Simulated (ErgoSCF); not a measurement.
**AlH2F (SMILES [H][Al]([H])[F]): UB3P86(VWN5)/Turbomole-TZVP (Cartesian functions)**

What is the energy change on altering one bond length of AlH2F at UB3P86(VWN5)/Turbomole-TZVP (Cartesian functions)? 

The results are computed with ErgoSCF 3.8.

6 further runs of the same task are left out: 2 that didn't finish, 4 set aside as unsound or not needed.

### Step 1. The structure to begin with

AlH2F has 4 atoms, charge 0, and is taken as a singlet. SMILES: `[H][Al]([H])[F]`. The shape comes from GFN2-xTB, which is rough for such elements, and wasn't checked as a minimum.

Bond lengths: Al1–F4 1.642 Å, Al1–H2 1.528 Å, Al1–H3 1.528 Å. Angles: H2–Al1–F4 119.2°, H3–Al1–F4 119.2°, H2–Al1–H3 121.7°.

### Step 2. A single-point energy at UB3P86(VWN5)/Turbomole-TZVP (Cartesian functions)

job.ego reads:

```
set_nthreads(1)
molecule_inline
Al   0.03703863   0.06175625   0.00177634
H    2.92323624  -0.03376941   0.02660734
H   -1.39648871   2.56779765  -0.03669848
F   -1.56378616  -2.59578450   0.00831479
EOF
scf.force_unrestricted = 1
scf.output_mulliken_pop = 1
scf.convergence_threshold = 1e-06
basis = "Turbomole-TZVP"
tmpdir = "."
scf.starting_guess_disturbance = 0.02
use_6_d_functions = 1
XC.type = "GC2"
scf.max_number_of_iterations = 80
run "B3P86"
```

Command:

```sh
$ ergo job.ego
```

Log, shortened:

```text
[...]
INMA  use_6_d_functions := 1
[...]
INSC Energy   1 =       -159.05931550562
[...]
INDE PURIFICATION CONVERGED after 50 iterations
[...]
INDE PURIFICATION CONVERGED after 48 iterations
[...]
INDE PURIFICATION CONVERGED after 40 iterations
[...]
INDE E(LUMO) - E(HOMO) <=          0.33314003746 =          9.06520227667 eV
[...]
INSC Energy  15 =       -343.53597805585  ( diff     -0.000000000081400 )
[...]
RESC CONVERGED after  15 iterations.
RESC FINAL ENERGY:       -343.53597805585
RESC FINAL <S2> =          0.00000000002
[...]
INSC SCF: dipole_moment_x [atomic units] =       0.27152156
INSC SCF: dipole_moment_y [atomic units] =       0.45115068
INSC SCF: dipole_moment_z [atomic units] =       0.00165041
[...]
```

Wall time 32 s (1 thread of Intel Xeon at 2.50GHz (Skylake/Cascade Lake), shared host); peak memory 0.27 GiB.

### Step 3. The distorted shape at the same level

ergo.in reads:

```
set_nthreads(1)
molecule_inline
Al -1.40605261 0.10951908 -0.01063916
H  2.92323624 -0.03376941 0.02660734
H  -2.83957995 2.61556048 -0.04911398
F  -3.00687741 -2.54802167 -0.00410071
EOF
XC.type = "GC2"
scf.force_unrestricted = 1
scf.starting_guess_disturbance = 0.02
basis = "Turbomole-TZVP"
scf.max_number_of_iterations = 80
scf.output_mulliken_pop = 1
tmpdir = "."
use_6_d_functions = 1
scf.convergence_threshold = 1e-06
run "B3P86"
```

Command:

```sh
$ ergo ergo.in
```

Log, shortened:

```text
[...]
INMA  use_6_d_functions := 1
[...]
INSC Energy   1 =       -158.06606149794
[...]
INDE PURIFICATION CONVERGED after 52 iterations
[...]
INDE PURIFICATION CONVERGED after 51 iterations
[...]
INDE PURIFICATION CONVERGED after 40 iterations
[...]
INDE E(LUMO) - E(HOMO) <=          0.23606349776 =          6.42361504673 eV
[...]
INSC Energy  17 =       -343.47952518299  ( diff     -0.000000001849060 )
[...]
RESC CONVERGED after  17 iterations.
RESC FINAL ENERGY:       -343.47952518299
RESC FINAL <S2> =          0.00000000078
[...]
INSC SCF: dipole_moment_x [atomic units] =      -0.30813375
INSC SCF: dipole_moment_y [atomic units] =       0.52053417
INSC SCF: dipole_moment_z [atomic units] =      -0.00435713
[...]
```

Wall time 35 s (1 thread of Intel Xeon at 2.50GHz (Skylake/Cascade Lake), shared host); peak memory 0.27 GiB.

### Step 4. Results

At UB3P86(VWN5)/Turbomole-TZVP (Cartesian functions):

| quantity | value |
| --- | --- |
| first shape: total energy | -343.53598 Eh |
| first shape: dipole moment | 1.34 D |
| distorted shape: total energy | -343.47953 Eh |
| distorted shape: dipole moment | 1.54 D |
| energy change with the Al1–H2 bond stretched from 1.528 to 2.292 Å | 1.536 eV |

**Reading.** With the Al1–H2 bond stretched from 1.528 to 2.292 Å the energy rises by 1.54 eV (35 kcal/mol). The first shape isn't relaxed at this level, so the change isn't measured from a minimum. Mulliken charges (distorted shape) run from -0.37 on F4 to +0.74 on Al1.
